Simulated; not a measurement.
Input file:

```yaml
crystal:
  periodic: [false, false, false]
  atoms:
    - {symbol: B, position_ang: [0.000000, -0.942435, 0.804749]}
    - {symbol: C, position_ang: [0.000000, 0.454800, 1.025995]}
    - {symbol: S, position_ang: [0.000000, 0.099993, -0.704412]}
    - {symbol: H, position_ang: [0.000000, 1.507924, 1.551600]}
basis:
  gaussian: {orbitals: cc-pVDZ}
magnetization: {spin_polarized: false, initial_magnetization: 2}
hamiltonian: {xc: hf}
output: {orbitals: {seedname: orbitals}}
```

```sh
$ dft run in.yaml --threads 1 --pin off --events-out ev --progress --plain --max-ram 2393MiB
```

Roughly how long does this take on 1 thread of Arm Neoverse V1, shared host, and how much host memory?

0.42 s wall and 0.08 GiB.

```
502 factors; integrals over basis functions are off by at most 1.1e-3 eV
mean field evaluation 1: about -12530.5160 eV, gradient 1.4e1 eV
mean field evaluation 2: about -12530.6443 eV, gradient 1.4e1 eV
mean field evaluation 4: about -12531.9467 eV, gradient 3.7e0 eV
mean field evaluation 8: about -12532.0267 eV, gradient 3.0e-1 eV
mean field -12532.02771780 eV, -460.5435241156 hartree, gradient 3.5e-5 eV, S^2 2.000000; 0 other end points of the search recorded, 0 dependent functions left out
reference -12532.02771780 eV, -460.5435241156 hartree; 15, 13 occupied and 36, 38 virtual orbitals, 502 factors
Total energy: -12532.02771780 eV, -460.5435241156 hartree
```
